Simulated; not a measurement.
**Molecular dynamics of C$_{5}$H$_{10}$**

input.yaml

```yaml
crystal:
  periodic: [false, false, false]
  atoms:
    - { symbol: C, position_ang: [0.155596, -0.582019, -2.606375] }
    - { symbol: C, position_ang: [-0.110282, 0.660635, -2.180119] }
    - { symbol: H, position_ang: [-0.639385, -1.263449, -2.952457] }
    - { symbol: H, position_ang: [1.182413, -0.983336, -2.633391] }
    - { symbol: H, position_ang: [0.68507, 1.342499, -1.835679] }
    - { symbol: H, position_ang: [-1.136903, 1.062634, -2.155091] }
    - { symbol: C, position_ang: [0.723879, -0.508833, 1.547824] }
    - { symbol: C, position_ang: [-0.801931, -0.408933, 1.469133] }
    - { symbol: C, position_ang: [0.032165, 0.83844, 1.774213] }
    - { symbol: H, position_ang: [1.166393, -1.01623, 2.418376] }
    - { symbol: H, position_ang: [1.276577, -0.652211, 0.606841] }
    - { symbol: H, position_ang: [-1.393621, -0.849076, 2.286052] }
    - { symbol: H, position_ang: [-1.268071, -0.484223, 0.474774] }
    - { symbol: H, position_ang: [0.122017, 1.603188, 0.987837] }
    - { symbol: H, position_ang: [0.006083, 1.240914, 2.798162] }
magnetization:
  spin_polarized: true
basis:
  gaussian: { orbitals: STO-3G }
hamiltonian:
  xc: pbe
md:
  timestep: 0.25
  n_steps: 252
  ensemble: nvt_langevin
  temperature: 1500.0
  initial_velocities: maxwell_boltzmann
  seed: 227863
  friction: 0.01
  masses: [{ species: H, mass: 3.016 }]
```

Run as:

```bash
$ dft run input.yaml --threads 1 --pin off --max-ram 2048MiB --backend cpu --events-out ev --progress --plain --runs-dir out
```

It starts from a relaxed structure.

Output, in part (one step line in 5, the closing report, with atoms numbered from 0):

```
md step     0: t =     0.00 fs  T =  1400.0 K  F+E_penalty+E_count = -5274.08724909 eV  E_kin = 2.714460 eV  (23 SCF iters)
md step     5: t =     1.25 fs  T =  1246.0 K  F+E_penalty+E_count = -5273.87359389 eV  E_kin = 2.415808 eV  (23 SCF iters)
md step    10: t =     2.50 fs  T =   920.7 K  F+E_penalty+E_count = -5273.43166410 eV  E_kin = 1.785242 eV  (24 SCF iters)
md step    15: t =     3.75 fs  T =   775.7 K  F+E_penalty+E_count = -5273.07236706 eV  E_kin = 1.503995 eV  (22 SCF iters)
md step    20: t =     5.00 fs  T =   691.7 K  F+E_penalty+E_count = -5272.94294307 eV  E_kin = 1.341127 eV  (23 SCF iters)
md step    25: t =     6.25 fs  T =   807.6 K  F+E_penalty+E_count = -5272.98243560 eV  E_kin = 1.565827 eV  (23 SCF iters)
md step    30: t =     7.50 fs  T =   803.1 K  F+E_penalty+E_count = -5273.02321459 eV  E_kin = 1.557065 eV  (23 SCF iters)
md step    35: t =     8.75 fs  T =   772.1 K  F+E_penalty+E_count = -5272.90847449 eV  E_kin = 1.497022 eV  (22 SCF iters)
md step    40: t =    10.00 fs  T =   656.9 K  F+E_penalty+E_count = -5272.68484229 eV  E_kin = 1.273746 eV  (23 SCF iters)
md step    45: t =    11.25 fs  T =   662.0 K  F+E_penalty+E_count = -5272.56906248 eV  E_kin = 1.283568 eV  (24 SCF iters)
md step    50: t =    12.50 fs  T =   764.2 K  F+E_penalty+E_count = -5272.68887579 eV  E_kin = 1.481724 eV  (24 SCF iters)
md step    55: t =    13.75 fs  T =   881.6 K  F+E_penalty+E_count = -5272.88975543 eV  E_kin = 1.709360 eV  (24 SCF iters)
md step    60: t =    15.00 fs  T =   955.3 K  F+E_penalty+E_count = -5272.97747784 eV  E_kin = 1.852152 eV  (24 SCF iters)
md step    65: t =    16.25 fs  T =   869.9 K  F+E_penalty+E_count = -5272.90637154 eV  E_kin = 1.686575 eV  (24 SCF iters)
md step    70: t =    17.50 fs  T =   800.2 K  F+E_penalty+E_count = -5272.80579555 eV  E_kin = 1.551579 eV  (24 SCF iters)
md step    75: t =    18.75 fs  T =   751.6 K  F+E_penalty+E_count = -5272.80387352 eV  E_kin = 1.457252 eV  (24 SCF iters)
md step    80: t =    20.00 fs  T =   870.2 K  F+E_penalty+E_count = -5272.92516758 eV  E_kin = 1.687301 eV  (24 SCF iters)
md step    85: t =    21.25 fs  T =  1013.2 K  F+E_penalty+E_count = -5273.09307041 eV  E_kin = 1.964506 eV  (24 SCF iters)
md step    90: t =    22.50 fs  T =  1061.6 K  F+E_penalty+E_count = -5273.20511441 eV  E_kin = 2.058354 eV  (24 SCF iters)
md step    95: t =    23.75 fs  T =   900.8 K  F+E_penalty+E_count = -5273.18085964 eV  E_kin = 1.746491 eV  (24 SCF iters)
md step   100: t =    25.00 fs  T =   816.0 K  F+E_penalty+E_count = -5273.03202846 eV  E_kin = 1.582128 eV  (23 SCF iters)
md step   105: t =    26.25 fs  T =   722.9 K  F+E_penalty+E_count = -5272.85642939 eV  E_kin = 1.401613 eV  (23 SCF iters)
md step   110: t =    27.50 fs  T =   741.1 K  F+E_penalty+E_count = -5272.73575062 eV  E_kin = 1.436860 eV  (26 SCF iters)
md step   115: t =    28.75 fs  T =   744.1 K  F+E_penalty+E_count = -5272.74292087 eV  E_kin = 1.442647 eV  (22 SCF iters)
md step   120: t =    30.00 fs  T =   902.9 K  F+E_penalty+E_count = -5272.86723462 eV  E_kin = 1.750627 eV  (23 SCF iters)
md step   125: t =    31.25 fs  T =   988.5 K  F+E_penalty+E_count = -5273.00937684 eV  E_kin = 1.916514 eV  (24 SCF iters)
md step   130: t =    32.50 fs  T =  1039.7 K  F+E_penalty+E_count = -5273.04997801 eV  E_kin = 2.015917 eV  (23 SCF iters)
md step   135: t =    33.75 fs  T =  1094.0 K  F+E_penalty+E_count = -5272.92584228 eV  E_kin = 2.121175 eV  (24 SCF iters)
md step   140: t =    35.00 fs  T =   940.5 K  F+E_penalty+E_count = -5272.74117181 eV  E_kin = 1.823539 eV  (24 SCF iters)
md step   145: t =    36.25 fs  T =   850.6 K  F+E_penalty+E_count = -5272.65237326 eV  E_kin = 1.649255 eV  (24 SCF iters)
md step   150: t =    37.50 fs  T =   835.1 K  F+E_penalty+E_count = -5272.64603761 eV  E_kin = 1.619154 eV  (24 SCF iters)
md step   155: t =    38.75 fs  T =   912.6 K  F+E_penalty+E_count = -5272.61304838 eV  E_kin = 1.769359 eV  (24 SCF iters)
md step   160: t =    40.00 fs  T =   819.7 K  F+E_penalty+E_count = -5272.51967077 eV  E_kin = 1.589224 eV  (25 SCF iters)
md step   165: t =    41.25 fs  T =   748.5 K  F+E_penalty+E_count = -5272.46187670 eV  E_kin = 1.451269 eV  (24 SCF iters)
md step   170: t =    42.50 fs  T =   759.3 K  F+E_penalty+E_count = -5272.46275357 eV  E_kin = 1.472296 eV  (24 SCF iters)
md step   175: t =    43.75 fs  T =   849.3 K  F+E_penalty+E_count = -5272.51766780 eV  E_kin = 1.646694 eV  (24 SCF iters)
md step   180: t =    45.00 fs  T =   886.7 K  F+E_penalty+E_count = -5272.59239141 eV  E_kin = 1.719252 eV  (23 SCF iters)
md step   185: t =    46.25 fs  T =   938.9 K  F+E_penalty+E_count = -5272.69208032 eV  E_kin = 1.820395 eV  (24 SCF iters)
md step   190: t =    47.50 fs  T =   976.7 K  F+E_penalty+E_count = -5272.77620232 eV  E_kin = 1.893671 eV  (24 SCF iters)
md step   195: t =    48.75 fs  T =   941.4 K  F+E_penalty+E_count = -5272.73073356 eV  E_kin = 1.825270 eV  (24 SCF iters)
md step   200: t =    50.00 fs  T =   877.3 K  F+E_penalty+E_count = -5272.58756903 eV  E_kin = 1.700938 eV  (24 SCF iters)
md step   205: t =    51.25 fs  T =   862.8 K  F+E_penalty+E_count = -5272.47366231 eV  E_kin = 1.672934 eV  (24 SCF iters)
md step   210: t =    52.50 fs  T =   889.2 K  F+E_penalty+E_count = -5272.43691503 eV  E_kin = 1.724018 eV  (23 SCF iters)
md step   215: t =    53.75 fs  T =   915.1 K  F+E_penalty+E_count = -5272.40576060 eV  E_kin = 1.774279 eV  (23 SCF iters)
md step   220: t =    55.00 fs  T =   898.6 K  F+E_penalty+E_count = -5272.37544755 eV  E_kin = 1.742209 eV  (24 SCF iters)
md step   225: t =    56.25 fs  T =   824.9 K  F+E_penalty+E_count = -5272.38791307 eV  E_kin = 1.599307 eV  (23 SCF iters)
md step   230: t =    57.50 fs  T =   981.5 K  F+E_penalty+E_count = -5272.51047012 eV  E_kin = 1.902962 eV  (24 SCF iters)
md step   235: t =    58.75 fs  T =  1111.9 K  F+E_penalty+E_count = -5272.63806958 eV  E_kin = 2.155838 eV  (23 SCF iters)
md step   240: t =    60.00 fs  T =  1189.7 K  F+E_penalty+E_count = -5272.67705159 eV  E_kin = 2.306687 eV  (23 SCF iters)
md step   245: t =    61.25 fs  T =  1263.7 K  F+E_penalty+E_count = -5272.68087777 eV  E_kin = 2.450175 eV  (23 SCF iters)
md step   250: t =    62.50 fs  T =  1370.7 K  F+E_penalty+E_count = -5272.68802650 eV  E_kin = 2.657622 eV  (26 SCF iters)
md step   252: t =    63.00 fs  T =  1338.7 K  F+E_penalty+E_count = -5272.67685413 eV  E_kin = 2.595637 eV  (26 SCF iters)
Total energy: -5272.67688382 eV, -193.7673015315 hartree
Atom 0 at    -0.245510    -0.229613    -2.920226 Å, force    -4.366842    -2.456938    -0.465785 eV/Å
Atom 1 at    -0.085086     0.746127    -2.050099 Å, force     1.204935     1.376669     1.169348 eV/Å
Atom 2 at    -1.378263    -0.642303    -2.955898 Å, force     3.049386     0.494964    -0.796012 eV/Å
Atom 3 at     0.601520    -0.726842    -3.456526 Å, force    -0.722668     0.209862     0.157355 eV/Å
Atom 4 at     0.986612     0.994041    -1.956798 Å, force    -0.190556     1.058837     0.743245 eV/Å
Atom 5 at    -0.881741     1.254441    -1.414448 Å, force     1.027757    -0.614263    -0.911892 eV/Å
Atom 6 at     0.868784    -0.571605     1.413046 Å, force    -4.550328     1.310623     1.441346 eV/Å
Atom 7 at    -0.730594    -0.483246     1.163752 Å, force     1.311065     0.166241     2.591147 eV/Å
Atom 8 at    -0.028746     0.663645     1.954197 Å, force     0.842399    -2.439637     0.146478 eV/Å
Atom 9 at     0.985470    -1.408217     2.063032 Å, force     0.961239    -0.599620     1.722425 eV/Å
Atom 10 at     1.636420    -0.537264     0.663721 Å, force     0.252571     0.494812    -1.371021 eV/Å
Atom 11 at    -1.536182    -1.016611     1.796618 Å, force     1.723286    -0.042003    -1.284613 eV/Å
Atom 12 at    -0.911630    -0.368300     0.122845 Å, force    -1.051638     0.718645    -1.463635 eV/Å
Atom 13 at    -0.039915     1.655276     1.508377 Å, force     0.672346     0.515471    -0.473208 eV/Å
Atom 14 at    -0.147446     0.698221     3.082077 Å, force    -0.162953    -0.193664    -1.205178 eV/Å
Dipole moment:    -0.011358    -0.016062    -0.006004 e Å
```

The run went to its last step. The mean temperature of the second half is 37 % below the set value. A run of 0.063 ps of so small a system gives no equilibrium averages. Limits of this set-up: minimal basis.

The same pairs are bonded in the first frame and the last. Pairs count as bonded within 1.25 times the sum of covalent radii (0.12 Å more for H–H).

Last frame:

```xyz
15
Properties=species:S:1:pos:R:3
C -0.245 -0.230 -2.920
C -0.085 0.746 -2.050
H -1.378 -0.642 -2.956
H 0.602 -0.727 -3.457
H 0.987 0.994 -1.957
H -0.882 1.254 -1.414
C 0.869 -0.572 1.413
C -0.731 -0.483 1.164
C -0.029 0.664 1.954
H 0.986 -1.408 2.063
H 1.636 -0.537 0.664
H -1.536 -1.017 1.797
H -0.912 -0.368 0.123
H -0.040 1.655 1.508
H -0.147 0.698 3.082
```

Time of the run: 14 min on 1 thread of Arm Neoverse V1, on a shared host, peak memory 0.12 GiB.
